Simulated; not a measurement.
A set of related cells and their volume per atom.

Cell A: B (R-3m), 12 atoms in the cell, k-point mesh 8×8×8 on the run's own vectors.
```yaml
crystal:
  lattice:
    - [-2.44918, 4.24211, 0.00000]
    - [-4.89836, 0.00000, 0.00000]
    - [-2.44918, 1.41404, 4.18189]
  atoms:
    - { symbol: B, position: [0.65407, 0.01028, 0.32537] }
    - { symbol: B, position: [0.34593, 0.98972, 0.67463] }
    - { symbol: B, position: [0.01028, 0.01028, 0.32537] }
    - { symbol: B, position: [0.98972, 0.98972, 0.67463] }
    - { symbol: B, position: [0.01028, 0.65407, 0.32537] }
    - { symbol: B, position: [0.98972, 0.34593, 0.67463] }
    - { symbol: B, position: [0.63062, 0.22103, 0.92732] }
    - { symbol: B, position: [0.36938, 0.77897, 0.07268] }
    - { symbol: B, position: [0.22103, 0.22103, 0.92732] }
    - { symbol: B, position: [0.77897, 0.77897, 0.07268] }
    - { symbol: B, position: [0.22103, 0.63062, 0.92732] }
    - { symbol: B, position: [0.77897, 0.36938, 0.07268] }
```

Cell B: B (diamond, Fd-3m), 2 atoms in the cell; this is a structure built by hand that this text hasn't matched to a measured one, k-point mesh 14×14×14 on the run's own vectors.
```
CELL_PARAMETERS angstrom
      0.00000     2.02562     2.02562
      2.02562     0.00000     2.02562
      2.02562     2.02562     0.00000
ATOMIC_POSITIONS crystal
  B  0.50000 0.50000 0.50000
  B  0.75000 0.75000 0.75000
```

Plane-wave PAW calculations with the program, its PAW set soft_1. Each column's cells are at rest at that level. Cells are local rest points, mostly with their start's symmetry. The meshes named are those of the closing points.

Values (Å³):

| cell | PBE | r2SCAN (own geometry) |
|---|---|---|
| A | 7.24 | 7.22 |
| B | 8.31 | 8.32 |

With PBE the value of B exceeds that of A by 1.07 Å³. With r2SCAN (own geometry) the value of B exceeds that of A by 1.1 Å³.
